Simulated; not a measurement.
Input (B3LYP-D3(BJ)/def2-TZVP):

Input:
```yaml
crystal:
  periodic: [false, false, false]
  atoms:
    - {symbol: C, position_ang: [-1.08708274, -0.00867045, -0.08783989]}
    - {symbol: O, position_ang: [-0.92754903, -1.17304789, 0.42223916]}
    - {symbol: O, position_ang: [-0.14545311, 0.76167195, -0.34773652]}
    - {symbol: H, position_ang: [-2.08058841, 0.38610530, -0.33010650]}
    - {symbol: C, position_ang: [1.23309039, 0.45274662, -0.11448791]}
    - {symbol: H, position_ang: [1.62884314, 1.23472480, 0.53744704]}
    - {symbol: H, position_ang: [1.37075387, -0.53249098, 0.32936178]}
    - {symbol: H, position_ang: [1.74299270, 0.52163169, -1.07810566]}
    - {symbol: H, position_ang: [-1.72165697, -1.71116026, 0.59432456]}
basis:
  gaussian:
    orbitals: def2-TZVP
hamiltonian:
  xc: b3lyp
  dispersion: d3bj
total_charge: 1
relax: {f_tol: 0.002, max_steps: 150}
```

End of the output:

```
mean field evaluation 256: about -6218.9253 eV, gradient 1.2e2 eV
mean field -6244.32103267 eV, -229.4745653979 hartree, gradient 9.5e-6 eV, S^2 0.000000; 1 other end points of the search recorded, 0 dependent functions left out
the calculation of the forces begins
reference -6244.32124879 eV, -229.4745733402 hartree; 16, 16 occupied and 138, 138 virtual orbitals, 882 factors
Total energy: -6244.52693832 eV, -229.4821322908 hartree
Atom 0 at    -1.102454     0.030406     0.004301 Å, force    -0.001995     0.000245    -0.000487 eV/Å
Atom 1 at    -0.855596    -1.226617     0.013039 Å, force     0.001356    -0.000016     0.000054 eV/Å
Atom 2 at    -0.177868     0.870566    -0.014335 Å, force     0.001839    -0.000948     0.000266 eV/Å
Atom 3 at    -2.120133     0.419576     0.012585 Å, force    -0.000164     0.000001     0.000125 eV/Å
Atom 4 at     1.254137     0.460921    -0.027353 Å, force    -0.000353    -0.000114     0.000065 eV/Å
Atom 5 at     1.789346     1.401796    -0.042328 Å, force    -0.000551    -0.000499    -0.000042 eV/Å
Atom 6 at     1.449105    -0.109230     0.876600 Å, force    -0.000021     0.000395    -0.000658 eV/Å
Atom 7 at     1.427907    -0.125884    -0.924943 Å, force    -0.000016     0.000372     0.000615 eV/Å
Atom 8 at    -1.651095    -1.790022     0.027530 Å, force    -0.000096     0.000563     0.000062 eV/Å
Dipole moment:    -0.448237    -0.281119     0.007838 e Å
```
